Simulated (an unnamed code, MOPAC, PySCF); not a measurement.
Complex: C2H4 (SMILES C=C) (first 6 atoms) with C2H4 (SMILES C=C); geometry from B3LYP-D3(BJ)/def2-TZVP, rigid monomers moved along the line of their centres of mass till H5···H12 is 2.90 Å.
(charge 0, multiplicity 1):
```json
[
 {"atom": "C", "x (Å)": "0.7226", "y (Å)": "0.1054", "z (Å)": "0.5433"},
 {"atom": "C", "x (Å)": "-0.5615", "y (Å)": "-0.2180", "z (Å)": "0.4987"},
 {"atom": "H", "x (Å)": "1.3121", "y (Å)": "0.2184", "z (Å)": "-0.3585"},
 {"atom": "H", "x (Å)": "1.2377", "y (Å)": "0.2709", "z (Å)": "1.4817"},
 {"atom": "H", "x (Å)": "-1.1537", "y (Å)": "-0.3316", "z (Å)": "1.3985"},
 {"atom": "H", "x (Å)": "-1.0740", "y (Å)": "-0.3826", "z (Å)": "-0.4415"},
 {"atom": "C", "x (Å)": "-0.2581", "y (Å)": "0.7096", "z (Å)": "4.6416"},
 {"atom": "C", "x (Å)": "0.0646", "y (Å)": "-0.5743", "z (Å)": "4.6937"},
 {"atom": "H", "x (Å)": "-0.3580", "y (Å)": "1.2359", "z (Å)": "3.7001"},
 {"atom": "H", "x (Å)": "-0.4359", "y (Å)": "1.2881", "z (Å)": "5.5402"},
 {"atom": "H", "x (Å)": "0.1638", "y (Å)": "-1.0979", "z (Å)": "5.6369"},
 {"atom": "H", "x (Å)": "0.2429", "y (Å)": "-1.1554", "z (Å)": "3.7970"}
]
```

Counterpoise-corrected where a basis set is named; no monomer relaxation. Rows marked so take none.

Correlated levels freeze the cores. Rows in 6-31G* carry no dispersion term and start afresh at each structure (6-31G* with six Cartesian d functions). MP2/6-31G* freezes PySCF's default core. The state that PM3 reach isn't checked.

Codes used: unnamed code; MOPAC for PM3 (differences of heats of formation); PySCF for 6-31G* rows, the dispersion terms. Each number belongs to the level named beside it.

```json
[
 {"level": "PM3", "interaction energy (kcal/mol)": "-0.69"},
 {"level": "HF/6-31G*", "interaction energy (kcal/mol)": "0.06"},
 {"level": "r2SCAN/def2-TZVPPD", "interaction energy (kcal/mol)": "-0.63"},
 {"level": "r2SCAN-D4/def2-TZVPPD", "interaction energy (kcal/mol)": "-1.01"},
 {"level": "PBE0/def2-TZVPPD", "interaction energy (kcal/mol)": "-0.46"},
 {"level": "PBE0-D3(BJ)/def2-TZVPPD", "interaction energy (kcal/mol)": "-1.32"},
 {"level": "PBE0-D4/def2-TZVPPD", "interaction energy (kcal/mol)": "-1.25"},
 {"level": "MP2/6-31G* (no counterpoise)", "interaction energy (kcal/mol)": "-1.01"},
 {"level": "SCS-MP2/aug-cc-pVDZ", "interaction energy (kcal/mol)": "[?]"}
]
```

**Question.** What belongs in the gaps?

**Answer.** 
- SCS-MP2/aug-cc-pVDZ, interaction energy (kcal/mol): -0.74
